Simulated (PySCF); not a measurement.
The scaffold NC-X carries different groups X. All species are isolated molecules in the gas phase. One relaxed conformer stands for each flexible species; it need not be the lowest. Strings in code marks are SMILES.

The S1–T1 gap (TDA) from two functionals at the same geometries (B3LYP-D3(BJ)/def2-TZVP), both in PySCF: PBE-D3(BJ)/def2-TZVP and B3LYP-D3(BJ)/def2-TZVP. B3LYP has the VWN-RPA correlation part, as in Gaussian. Excitations are Tamm–Dancoff values on a coarser integration grid. The basis has no diffuse functions, so Rydberg states are missing or too high.

```
species                         PBE-D3(BJ)/def2-TZVP (eV)  B3LYP-D3(BJ)/def2-TZVP (eV)
------------------------------  -------------------------  ---------------------------
X = amino (`N#CN`)                                   0.32                         0.36
X = dimethylamino (`CN(C)C#N`)                       0.32                         0.36
X = acetyl (`CC(=O)C#N`)                             0.61                         0.61
X = mercapto (`N#CS`)                                0.42                         0.43
X = vinyl                                            1.98                         2.36
X = boryl                                            0.42                         0.40
X = methylsulfinyl                                   0.44                         0.51
X = cyclopropyl                                      0.71                         0.88
X = cyanomethyl (`N#CCC#N`)                          0.86                         1.17
X = thioformyl (`C(=S)C#N`)                          0.58                         0.57
```

Over these rows, drawn at random from the members with no instability flagged (it was tested for open shells, ions and some series alone), PBE minus B3LYP-D3(BJ): mean -0.10 eV, from -0.38 eV to +0.01 eV.
